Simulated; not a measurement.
# Relative stability

The two ends of one reaction step of C3H8O, closed shell (PBE0-D4/def2-TZVP).

A:

```xyz
12
angstrom
O -1.1316 -0.3028 -0.1579
C -0.5056 -1.0796 -1.1402
C -0.3790 0.8154 0.2487
H -1.0721 1.4437 0.8137
H -0.0590 1.3893 -0.6350
C 0.8199 0.4683 1.1091
H 1.5678 -0.1069 0.5594
H 1.3026 1.3829 1.4622
H 0.5087 -0.1137 1.9792
H 0.3927 -1.5882 -0.7675
H -1.2217 -1.8373 -1.4601
H -0.2225 -0.4713 -2.0116
```

B:

O1  (-1.460, -0.829, -0.191)
C2  (-0.754, -1.534, -1.182)
C3  (0.573, 1.757, 0.511)
H4  (-0.203, 2.454, 0.806)
H5  (0.961, 1.857, -0.498)
C6  (1.028, 0.830, 1.341)
H7  (1.807, 0.135, 1.046)
H8  (0.644, 0.731, 2.351)
H9  (-0.863, -0.179, 0.196)
H10  (-0.401, -0.880, -1.990)
H11  (0.108, -2.079, -0.775)
H12  (-1.440, -2.264, -1.614)
(Å)

Program: an electronic-structure code. Basis: def2-TZVPP. Cores are frozen in the correlated methods. B3LYP uses VWN-RPA correlation.

(1) Which structure is lower at CCSD(T), and by how much? (An estimate is asked for; the value comes from the calculation.)

T1 diagnostic: at most 0.010.

Results:

(1) Computed: A, by 15.28 kcal/mol (electronic energy, against the other). By their contacts, A is C₃H₈O (CCOC) and B is a complex of CH₄O ([CH3][OH]) + C₂H₄ (C=C).

All methods give the same order:

```tsv
method	E(B) − E(A) (kcal/mol)
SPW92	24.82
PBE-D4	16.87
BLYP-D4	12.42
r2SCAN-D4	17.79
B97M-V	17.21
PBE0-D4	18.98
B3LYP-D4	14.58
r2SCAN0-D4	19.22
BHLYP-D4	16.80
CAM-B3LYP-D4	17.06
wB97X-V	19.12
wB97M-V	16.52
B2PLYP	14.58
PBE-QIDH	19.65
RPA on PBE	15.23
HF	13.51
MP2	16.50
CCSD	15.51
CCSD(T)	15.28
```

Labels in which every atom is bracketed show which atoms are joined, not bond orders.

For scale, one of the runs: CCSD(T)/def2-TZVPP, 236 basis functions (an equivalent command: `dft run in.yaml --threads 4`). The run took 100 s on 4 CPU threads (shared host), with 4.6 GiB of host memory at its peak.
